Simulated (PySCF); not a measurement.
These compounds are isomers of formula C₅H₈.

A. SMILES C=C/C=C/C
B. Bicyclo[2.1.0]pentane (C1C[C@H]2[C@@H]1C2)
C. `C[C@@H]1C(=C)C1`

Spectrum 1. $^{1}$H NMR (400 MHz, computed): δ 5.80 (m, 1H), 5.72 (m, 1H), 1.26 (m, 1H), 1.22 (m, 1H), 1.11 (m, 3H), 0.64 (m, 1H). $^{13}$C{$^{1}$H} NMR (computed): δ 147.1 (C), 110.7 (CH2), 19.6 (CH3), 12.5 (CH), 12.0 (CH2).

Spectrum 2. $^{1}$H NMR (400 MHz, computed): δ 6.36 (dt, J = 18.1, 11.5 Hz, 1H), 6.17 (m, 1H), 5.78 (dqt, J = 15.8, 8.2, 1.0 Hz, 1H), 5.30 (d of sext, J = 18.1, 1.4 Hz, 1H), 5.21 (d of sept, J = 11.4, 1.4 Hz, 1H), 1.88 (ddt, J = 8.2, 2.3, 1.4 Hz, 3H). $^{13}$C{$^{1}$H} NMR (computed): δ 145.6 (CH), 140.2 (CH), 139.0 (CH), 122.2 (CH2), 21.5 (CH3).

Spectrum 3. $^{1}$H NMR (400 MHz, computed): δ 2.03 (m, 2H), 1.40 (m, 2H), 1.31 (m, 2H), 0.62 (tdt, J = 6.6, 4.9, 1.2 Hz, 1H), 0.38 (dt, J = 4.9, 1.3 Hz, 1H). $^{13}$C{$^{1}$H} NMR (computed): δ 24.9 (CH2), 17.5 (CH2), 14.5 (CH).

How the numbers were obtained: NMR shieldings at PBE0/pcSseg-1/GIAO, structure optimised with PBE0-D3(BJ)/def2-SVP, B3LYP/pcJ-1 coupling constants (spin–dipole term left out of most H,H and C,H couplings), in PySCF 2.14.0 with density-fitted response routines (gas phase, single conformer, non-relativistic Hamiltonian, averaged over atoms made equivalent by symmetry, fast rotation or ring inversion).

δ = σ(ref) − σ, references computed at the same level: $^{1}$H (σref 31.27), $^{13}$C (σref 184.41) vs TMS. Multiplet labels drop J under 1 Hz and among equivalent protons, and merge close values. Unscaled 3J(H,H) run several per cent high. Shifts are as computed. Against solution values, carbons near 30 ppm lie about +2 ppm off and those near 130 ppm about +5 ppm. Of 1211 compounds with measured shifts, 218 miss one by over three times the rms of a fit or turn the order of signals round; such compounds aren't used in these exercises.

**Question.** Which spectrum belongs to which compound?

**Answer.** 1–C, 2–A, 3–B.

- Spectrum 1 (C): 5 $^{13}$C signals; δC 147.1 is a fully substituted alkene carbon; δC 110.7 is a terminal =CH2 carbon.
- Spectrum 2 (A): 5 $^{13}$C signals; δC 145.6 is an alkene CH; δC 140.2 is an alkene CH.
- Spectrum 3 (B): 3 $^{13}$C signals; δC 24.9 is an sp3 CH2 in a ring; δC 17.5 is a three-membered-ring carbon.

Wall times with 13 atoms in the input: PBE0/pcSseg-1 NMR shielding (3 runs), 6.3 to 13 s each; B3LYP/pcJ-1 indirect spin-spin coupling (3 runs), 13 to 31 s each. They ran on one thread of Arm Neoverse V2 (where recorded). Each time covers all that its run computed. Some hosts were shared with other jobs, which can slow a run.
